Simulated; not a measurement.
Job for the program: R-wB97X-V/def2-TZVPPD on CH2O (SMILES C=O) with ghost functions, monomers drawn apart or pushed together. Files ending in .json are basis or fitting sets from the Basis Set Exchange.

Input:
```yaml
crystal:
  periodic: [false, false, false]
  atoms:
    - {symbol: C, position_ang: [-0.05617605, 0.15952118, 3.96774876]}
    - {symbol: O, position_ang: [0.83614045, -0.55472122, 4.33243913]}
    - {symbol: H, position_ang: [0.10088729, 1.23095739, 3.74043188]}
    - {symbol: H, position_ang: [-1.09185323, -0.20838814, 3.83990683]}
basis:
  gaussian:
    orbitals: def2-TZVPPD.json
    ghost_atoms:
      - {symbol: C, position_ang: [-0.64136500, -0.46970023, 0.31486281]}
      - {symbol: C, position_ang: [0.20909778, 0.54510305, 0.24642289]}
      - {symbol: H, position_ang: [-0.35363594, -1.42338994, 0.74033070]}
      - {symbol: H, position_ang: [-1.65579124, -0.38897974, -0.05692089]}
      - {symbol: H, position_ang: [-0.07439980, 1.49796306, -0.18426060]}
      - {symbol: H, position_ang: [1.22466678, 0.46001702, 0.61344556]}
hamiltonian:
  xc: {name: wB97X-V}
scf: {lower_state_search: off}
```

Task: Predict the final total energy.

Result: -114.5118 hartree.

Task: How many basis functions does it have, and what does it roughly cost on one machine?

Result: 253 functions; about 5 core-seconds (a rough figure).
